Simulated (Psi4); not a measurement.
# A workflow on CH5Al (AlH2Me), part 2 of 3

Psi4 1.11. The steps go on from the part before.

**4. The doublet cation: a structure relaxation at UM06-2X/aug-cc-pVDZ (density fitting) (run 3)**

calc.py

```python
import psi4

psi4.set_memory(1600000000)
psi4.set_num_threads(1)
psi4.set_output_file('ch5al.out', False)

molecule = psi4.geometry("""
1 2
Al     0.99986543     1.73971966    -0.00797275
H      3.99598463     1.76147041    -0.01873097
H     -0.46778469     4.35102448    -0.06449824
C     -0.85114398    -1.47417157     0.01412192
H     -0.97689959    -2.22040174    -1.92594462
H     -2.79276388    -1.27017186     0.71535960
H      0.11361411    -2.92406205     1.14408744
units bohr
symmetry c1
""")

options = {'reference': 'uks'}
psi4.set_options(options)

e_tot = psi4.optimize("m06-2x/aug-cc-pVDZ")
print('E =', round(e_tot, 9))
print(molecule.to_string(dtype='xyz', units='Angstrom'))
for k, v in sorted(psi4.core.scalar_variables().items()):
    print(f'{k:45s} {v:18.10f}')
```

Run with:

```
$ python calc.py
```

ch5al.out:

```text
Psi4 1.11 release

gradient() will perform analytic gradient computation.

   => Loading Basis Set <=

    Name: AUG-CC-PVDZ
    Role: ORBITAL
    Keyword: BASIS

         ---------------------------------------------------------
                                   SCF
                              UKS Reference
                        1 Threads,   1525 MiB Core
         ---------------------------------------------------------

  ==> Geometry <==

    Molecular point group: c1
    Full point group: C1

    Geometry (in Bohr), charge = 1, multiplicity = 2:

       Center              X                  Y                   Z               Mass
    ------------   -----------------  -----------------  -----------------  -----------------
         AL           0.621967219849     1.082170528538    -0.003507746254    26.981538530000
         H            3.618086419849     1.103921278538    -0.014265966254     1.007825032230
         H           -0.845682900151     3.693475348538    -0.060033236254     1.007825032230
         C           -1.229042190151    -2.131720701462     0.018586923746    12.000000000000
         H           -1.354797800151    -2.877950871462    -1.921479616254     1.007825032230
         H           -3.170662090151    -1.927720991462     0.719824603746     1.007825032230
         H           -0.264284100151    -3.581611181462     1.148552443746     1.007825032230

  Running in c1 symmetry.

  Rotational constants: A =      2.43466  B =      0.36029  C =      0.33322 [cm^-1]
  Rotational constants: A =  72989.16063  B =  10801.24190  C =   9989.61228 [MHz]
  Nuclear repulsion =   50.420532604117099

  Charge       = 1
  Multiplicity = 2
  Electrons    = 23
  Nalpha       = 12
  Nbeta        = 11

  ==> Algorithm <==

  SCF Algorithm Type is DF.
  DIIS enabled.
  MOM disabled.
  Fractional occupation disabled.
  Guess Type is SAD.
  Energy threshold   = 1.00e-08
  Density threshold  = 1.00e-08
  Integral threshold = 1.00e-12

  ==> Primary Basis <==

  Basis Set: AUG-CC-PVDZ
    Blend: AUG-CC-PVDZ
    Number of shells: 45
    Number of basis functions: 95
    Number of Cartesian functions: 99
    Spherical Harmonics?: true
    Max angular momentum: 2

  ==> DFT Potential <==

   => LibXC <=

    Version 7.1.2

   => Composite Functional: M06-2X <=

    Deriv               =              1
    GGA                 =           TRUE
    Meta                =           TRUE

    Exchange Hybrid     =           TRUE
    MP2 Hybrid          =          FALSE

   => Exchange Functionals <=

    1.0000   XC_HYB_MGGA_X_M06_2X

   => Exact (HF) Exchange <=

    0.5400               HF

   => Correlation Functionals <=

    1.0000   XC_MGGA_C_M06_2X

   => LibXC Density Thresholds  <==

    XC_MGGA_C_M06_2X:  1.00E-12
    XC_HYB_MGGA_X_M06_2X:  1.00E-15

   => Molecular Quadrature <=

    Radial Scheme          =       TREUTLER
    Pruning Scheme         =           NONE
    Nuclear Scheme         =       TREUTLER

    Blocking Scheme        =         OCTREE
    BS radius alpha        =              1
    Pruning alpha          =              1
    Radial Points          =             75
    Spherical Points       =            302
    Total Points           =         153852
    Total Blocks           =           1195
    Max Points             =            256
    Max Functions          =             95
    Weights Tolerance      =       1.00E-15

   => Loading Basis Set <=

    Name: (AUG-CC-PVDZ AUX)
    Role: JKFIT
    Keyword: DF_BASIS_SCF

  ==> Integral Setup <==

  DFHelper Memory: AOs need 0.028 GiB; user supplied 0.095 GiB.
  SCF_SUBTYPE=INCORE selected. In-core MEM_DF algorithm will be used.
  Using in-core AOs.

  ==> MemDFJK: Density-Fitted J/K Matrices <==

    J tasked:                   Yes
    K tasked:                   Yes
    wK tasked:                   No
    Memory [MiB]:                97
    Algorithm:                 Core
    Schwarz Cutoff:           1E-12
    Mask sparsity (%):       0.0000
    Fitting Condition:        1E-10

   => Auxiliary Basis Set <=

  Basis Set: (AUG-CC-PVDZ AUX)
    Blend: AUG-CC-PVDZ-JKFIT
    Number of shells: 128
    Number of basis functions: 374
    Number of Cartesian functions: 426
    Spherical Harmonics?: true
    Max angular momentum: 3

  Cached 100.0% of DFT collocation blocks in 1.023 [GiB].

  Minimum eigenvalue in the overlap matrix is 6.2417555949E-04.
  Reciprocal condition number of the overlap matrix is 6.4768317376E-05.
    Using symmetric orthogonalization.

  ==> Pre-Iterations <==

  SCF Guess: Superposition of Atomic Densities via on-the-fly atomic UHF (no occupation information).

   -------------------------
    Irrep   Nso     Nmo
   -------------------------
     A         95      95
   -------------------------
    Total      95      95
   -------------------------

  ==> Iterations <==

                           Total Energy        Delta E     RMS |[F,P]|

[... 6 lines left out ...]
   @DF-UKS iter   6:  -283.07284098721948   -6.33953e-05   1.42293e-05 DIIS
[... 6 lines left out ...]
   @DF-UKS iter  13:  -283.07283559443630    1.90425e-11   1.52699e-07 DIIS
[... 14 lines left out ...]
   @S^2 Observed:                7.736542136E-01
[... 49 lines left out ...]
    Two-Electron Energy =                 163.8953680918254179
[... 29 lines left out ...]
 Dipole Z            :          0.0446453           -0.0614809           -0.0168356
[... 280 lines left out ...]
                           Total Energy        Delta E     RMS |[F,P]|
[... 7 lines left out ...]
   @DF-UKS iter   6:  -283.08550934584514   -1.76799e-07   7.99580e-07 DIIS
[... 6 lines left out ...]
   @DF-UKS iter  13:  -283.08550941736200   -5.36602e-11   4.31141e-09 DIIS
[... 15 lines left out ...]
    Final Occupation by Irrep:
[... 15 lines left out ...]
    VV10 Nonlocal Energy =                  0.0000000000000000
[... 125 lines left out ...]
	Measures of convergence in internal coordinates in au.
[... 123 lines left out ...]
   @DF-UKS iter   2:  -283.09596115103784   -1.15505e-04   8.07528e-05 DIIS
[... 6 lines left out ...]
   @DF-UKS iter   9:  -283.09599974219753   -4.04953e-09   1.04692e-07 DIIS
[... 14 lines left out ...]
   @S   Expected:                5.000000000E-01
[... 16 lines left out ...]
    DFT Exchange-Correlation Energy =     -12.1671709993414474
[... 73 lines left out ...]
    Weights Tolerance      =       1.00E-15
[... 175 lines left out ...]
   @DF-UKS iter   0:  -283.12042816751341   -2.83120e+02   7.95611e-04
[... 6 lines left out ...]
   @DF-UKS iter   7:  -283.10280197418717   -4.98682e-09   1.36342e-07 DIIS
[... 14 lines left out ...]
   @S^2 Observed:                7.645696138E-01
[... 16 lines left out ...]
    Two-Electron Energy =                 163.7522170555994592
[... 29 lines left out ...]
 Dipole Z            :          0.0332339           -0.0278523            0.0053815
[... 218 lines left out ...]
                           Total Energy        Delta E     RMS |[F,P]|
[... 7 lines left out ...]
   @DF-UKS iter   6:  -283.10433929855117   -7.23120e-08   3.40912e-07 DIIS
[... 14 lines left out ...]
   @S^2 Observed:                7.595681722E-01
[... 16 lines left out ...]
    Two-Electron Energy =                 163.7211750096942922
[... 29 lines left out ...]
 Dipole Z            :          0.0263512           -0.0215378            0.0048134
[... 218 lines left out ...]
                           Total Energy        Delta E     RMS |[F,P]|
[... 7 lines left out ...]
   @DF-UKS iter   6:  -283.10487817538865   -4.62302e-09   1.90875e-07 DIIS
[... 14 lines left out ...]
   @S^2 Observed:                7.595744157E-01
[... 16 lines left out ...]
    Two-Electron Energy =                 163.8105156915092948
[... 29 lines left out ...]
 Dipole Z            :          0.0283886           -0.0264029            0.0019857
[... 201 lines left out ...]
                           Total Energy        Delta E     RMS |[F,P]|
[... 7 lines left out ...]
   @DF-UKS iter   6:  -283.10489316736414   -3.64275e-09   1.19921e-07 DIIS
[... 14 lines left out ...]
   @S   Expected:                5.000000000E-01
[... 16 lines left out ...]
    DFT Exchange-Correlation Energy =     -12.1743401940099165
[... 73 lines left out ...]
    Weights Tolerance      =       1.00E-15
[... 158 lines left out ...]
   @DF-UKS iter   0:  -283.10499297240546   -2.83105e+02   1.62713e-05
[... 6 lines left out ...]
   @DF-UKS iter   7:  -283.10489437741620   -8.05471e-11   1.31426e-08 DIIS
[... 14 lines left out ...]
   @S   Observed:                5.000000000E-01
[... 16 lines left out ...]
    Empirical Dispersion Energy =           0.0000000000000000
[... 124 lines left out ...]
	                                 ==> Convergence Check <==
[... 107 lines left out ...]
   @DF-UKS iter   1:  -283.10489493015461   -7.74217e-05   2.03685e-06 DIIS
[... 6 lines left out ...]
  Energy and wave function converged.
[... 54 lines left out ...]
  @DF-UKS Final Energy:  -283.10489502144156
[... 9 lines left out ...]
    Total Energy =                       -283.1048950214415640
[... 10 lines left out ...]
Computation Completed

Properties will be evaluated at   0.000000,   0.000000,   0.000000 [a0]

Properties computed using the SCF density matrix

 Multipole Moments:

 ------------------------------------------------------------------------------------
     Multipole            Electronic (a.u.)      Nuclear  (a.u.)        Total (a.u.)
 ------------------------------------------------------------------------------------

 L = 1.  Multiply by 2.5417464519 to convert [e a0] to [Debye]
 Dipole X            :          1.1057784           -0.6782859            0.4274924
 Dipole Y            :          2.0116627           -1.2688729            0.7427898
 Dipole Z            :          0.0348997           -0.0337469            0.0011528
 Magnitude           :                                                    0.8570226

 ------------------------------------------------------------------------------------

	total time  =         16 seconds =       0.27 minutes

         ------------------------------------------------------------
                                   SCF GRAD
         ------------------------------------------------------------

  ==> Geometry <==

    Molecular point group: c1
    Full point group: C1

    Geometry (in Bohr), charge = 1, multiplicity = 2:

       Center              X                  Y                   Z               Mass
    ------------   -----------------  -----------------  -----------------  -----------------
         AL           0.570288151768     1.006327913497     0.002167016628    26.981538530000
         H            3.385589771630     2.484712276252    -0.011322198249     1.007825032230
         H            0.481987001045     4.171925434929    -0.032881431047     1.007825032230
         C           -1.214822594379    -2.131485860831     0.000660703144    12.000000000000
         H           -1.331018162328    -2.858332280745    -1.941730173817     1.007825032230
         H           -3.132910910442    -1.850778621687     0.739936547774     1.007825032230
         H           -0.206744052636    -3.509747423943     1.180114906478     1.007825032230

  Nuclear repulsion =   50.545081273140518

   => Molecular Quadrature <=

    Radial Scheme          =       TREUTLER
    Pruning Scheme         =           NONE
    Nuclear Scheme         =       TREUTLER

    Blocking Scheme        =         OCTREE
    BS radius alpha        =              1
    Pruning alpha          =              1
    Radial Points          =             75
    Spherical Points       =            302
    Total Points           =         153951
    Total Blocks           =           1203
    Max Points             =            256
    Max Functions          =             95
    Weights Tolerance      =       1.00E-15

  -Total Gradient:
     Atom            X                  Y                   Z
    ------   -----------------  -----------------  -----------------
       1       -0.000104642798     0.000059681420     0.000013533506
       2        0.000053703544     0.000031845736     0.000002232738
       3        0.000024101609    -0.000016060602     0.000004767651
       4        0.000049579808     0.000031011146     0.000015226080
       5       -0.000025477754     0.000026514050     0.000028358177
       6       -0.000009426372     0.000059031902     0.000026877321
       7       -0.000017933033     0.000030463311     0.000013865757

	total time  =          4 seconds =       0.07 minutes

    			-----------------------------------------

    			 OPTKING 3.0: for geometry optimizations

    			        with contributions from

    			-----------------------------------------

	                            ===> Fragment 1 <==

	 Z (Atomic Numbers)          Masses                          Geom
	      13.000000            26.981539          0.57028815  1.00632791  0.00216702
	       1.000000             1.007825          3.38558977  2.48471228 -0.01132220
	       1.000000             1.007825          0.48198700  4.17192543 -0.03288143
	       6.000000            12.000000         -1.21482259 -2.13148586  0.00066070
	       1.000000             1.007825         -1.33101816 -2.85833228 -1.94173017
	       1.000000             1.007825         -3.13291091 -1.85077862  0.73993655
	       1.000000             1.007825         -0.20674405 -3.50974742  1.18011491

	 - Coordinate -           - BOHR/RAD -       - ANG/DEG -
	 R(1,2)           =         3.179894           1.682727
	 R(1,3)           =         3.167023           1.675916
	 R(1,4)           =         3.610055           1.910359
[... 17 lines of this table left out ...]
	 D(3,1,4,7)       =        -2.515435        -144.123791

	        --- Internal Coordinate Step in ANG or DEG, aJ/ANG or AJ/DEG ---
	-------------------------------------------------------------------------------
	           Coordinate      Previous         Force          Change          New
	           ----------      --------        ------          ------        ------
	               R(1,2)       1.68273       -0.00040       -0.00059       1.68214
	               R(1,3)       1.67592        0.00038        0.00054       1.67646
	               R(1,4)       1.91036        0.00020        0.00004       1.91040
[... 17 lines of this table left out ...]
	           D(3,1,4,7)    -144.12379       -0.00000       -0.00328    -144.12707
	-------------------------------------------------------------------------------

	                                 ==> Convergence Check <==

	Measures of convergence in internal coordinates in au.

	Criteria marked as inactive (o), active & met (*), and active & unmet ( ).

	----------------------------------------------------------------------------------------------
	   Step    Total Energy     Delta E     Max Force     RMS Force      Max Disp      RMS Disp
	----------------------------------------------------------------------------------------------
	  Convergence Criteria     1.00e-06 *    3.00e-04 *             o    1.20e-03 *             o
	----------------------------------------------------------------------------------------------
	     9    -283.10489502   -6.44e-07 *    4.86e-05 *    2.16e-05 o    1.33e-03      5.87e-04 o  ~
	----------------------------------------------------------------------------------------------

Next Geometry in Ang
	Fragment 1 (Ang)

	   Al   0.3021038654   0.5324110013   0.0013464037
	    H   1.7913079892   1.3145913951  -0.0065302283
	    H   0.2551443233   2.2081084605  -0.0171670263
	    C  -0.6429791818  -1.1278400998   0.0004999770
	    H  -0.7039285990  -1.5123505626  -1.0274781538
	    H  -1.6581733507  -0.9797909271   0.3913400585
	    H  -0.1095282727  -1.8572287591   0.6246218963

    Final optimized geometry and variables:
    Molecular point group: c1
    Full point group: C1

    Geometry (in Bohr), charge = 1, multiplicity = 2:

    AL           0.570288151768     1.006327913497     0.002167016628
    H            3.385589771630     2.484712276252    -0.011322198249
    H            0.481987001045     4.171925434929    -0.032881431047
    C           -1.214822594379    -2.131485860831     0.000660703144
    H           -1.331018162328    -2.858332280745    -1.941730173817
    H           -3.132910910442    -1.850778621687     0.739936547774
    H           -0.206744052636    -3.509747423943     1.180114906478

[set-up sections that repeat, and orbital energies of the middle runs, are left out above]
```

Standard output:

```text
Optimizer: Optimization complete!
E = -283.104895021
7
1 2 AlCH5
Al                    0.301783493430     0.532525798284     0.001146735815
H                     1.791576951824     1.314853111665    -0.005991449288
H                     0.255056536792     2.207687864779    -0.017400103964
C                    -0.642856431952    -1.127933742417     0.000349629047
H                    -0.704344478492    -1.512564303493    -1.027519357254
H                    -1.657865056865    -0.979389868592     0.391557558424
H                    -0.109404241096    -1.857278351958     0.624489914480

CURRENT ENERGY                                   -283.1048950214
CURRENT REFERENCE ENERGY                         -283.1048950214
DD SOLVATION ENERGY                                 0.0000000000
DFT FUNCTIONAL TOTAL ENERGY                      -283.1048950214
DFT TOTAL ENERGY                                 -283.1048950214
DFT VV10 ENERGY                                     0.0000000000
DFT XC ENERGY                                     -12.1742905769
GRID ELECTRONS ALPHA                               11.9999945218
GRID ELECTRONS BETA                                10.9999958466
GRID ELECTRONS TOTAL                               22.9999903684
NUCLEAR REPULSION ENERGY                           50.5450812731
ONE-ELECTRON ENERGY                              -485.3566006665
OPTIMIZATION ITERATIONS                             9.0000000000
PCM POLARIZATION ENERGY                             0.0000000000
PE ENERGY                                           0.0000000000
SCF ITERATION ENERGY                             -283.1048950214
SCF ITERATIONS                                      7.0000000000
SCF TOTAL ENERGY                                 -283.1048950214
TWO-ELECTRON ENERGY                               163.8809149488
XC GRID RADIAL POINTS                              75.0000000000
XC GRID SPHERICAL POINTS                          302.0000000000
XC GRID TOTAL POINTS                           153951.0000000000
```

Wall time 3.8 min (1 thread of AMD EPYC 7B13 (Zen 3), shared host); peak memory 1.3 GiB.

The path in brief:

```tsv
step	energy from the first frame kept (eV)	largest force (eV/Å)
0	0.0000	3.5197
1	-0.3449	1.4495
2	-0.6303	0.5509
3	-0.8154	0.8519
4	-0.8573	0.6797
5	-0.8719	0.0672
6	-0.8723	0.0170
7	-0.8724	0.0097
8	-0.8724	0.0062
```

After the run. Bond lengths: Al1–C4 1.910 Å, Al1–H2 1.683 Å, Al1–H3 1.676 Å, C4–H5 1.099 Å, C4–H6 1.098 Å, C4–H7 1.098 Å. Angles: Al1–C4–H5 109.4°, Al1–C4–H6 109.8°, Al1–C4–H7 109.7°, H2–Al1–C4 147.3°, H3–Al1–C4 148.8°, H5–C4–H6 109.2°, H5–C4–H7 109.0°, H6–C4–H7 109.7°, H2–Al1–H3 63.9°.

**5. The energy at M06-2X/aug-cc-pVDZ (density fitting) (run 4)**

ch5al.dat

```
memory 1600 mb

molecule molecule1 {
  0 1
  Al     0.94818709     1.66387740    -0.00229791
  H      3.76348784     3.14226117    -0.01578677
  H      0.85988586     4.82947479    -0.03734666
  C     -0.83692380    -1.47393724    -0.00380402
  H     -0.95311928    -2.20078260    -1.94619492
  H     -2.75501282    -1.19322977     0.73547196
  H      0.17115438    -2.85219765     1.17564964
  units bohr
}

set {
  basis aug-cc-pVDZ
}

result, w = energy("m06-2x", return_wfn=True)
```

Run with:

```
$ psi4 -n 1 ch5al.dat ch5al.out
```

ch5al.out, cut to the lines that bear on the results:

```text
[...]
  Running in c1 symmetry.
[...]
  Nuclear repulsion =   50.545078786046709
[...]
  Multiplicity = 1
[...]
  Nalpha       = 12
  Nbeta        = 12
[...]
    Number of basis functions: 95
[...]
   @DF-RKS iter   1:  -283.18447522821322   -4.01293e-01   6.86807e-03 ADIIS/DIIS
[...]
   @DF-RKS iter   7:  -283.40984964755643   -1.54179e-07   5.57808e-07 DIIS
[...]
    Orbital Energies [Eh]
    ---------------------
    Doubly Occupied:
       1A    -56.879314     2A    -10.552644     3A     -4.390906
       4A     -2.895030     5A     -2.890220     6A     -2.887615
       7A     -0.796928     8A     -0.487968     9A     -0.487660
      10A     -0.466897    11A     -0.374752    12A     -0.256350
[...]
  @DF-RKS Final Energy:  -283.40984964755643
   => Energetics <=
    Nuclear Repulsion Energy =             50.5450787860467088
    One-Electron Energy =                -491.1432670843837514
    Two-Electron Energy =                 169.5023018048468373
    DFT Exchange-Correlation Energy =     -12.3139631540662702
    Empirical Dispersion Energy =           0.0000000000000000
    VV10 Nonlocal Energy =                  0.0000000000000000
    Total Energy =                       -283.4098496475564275
[...]
```

Wall time 12 s (1 thread of AMD EPYC 7B13 (Zen 3), shared host); peak memory 1.3 GiB.

(Continued in part 3 of 3.)
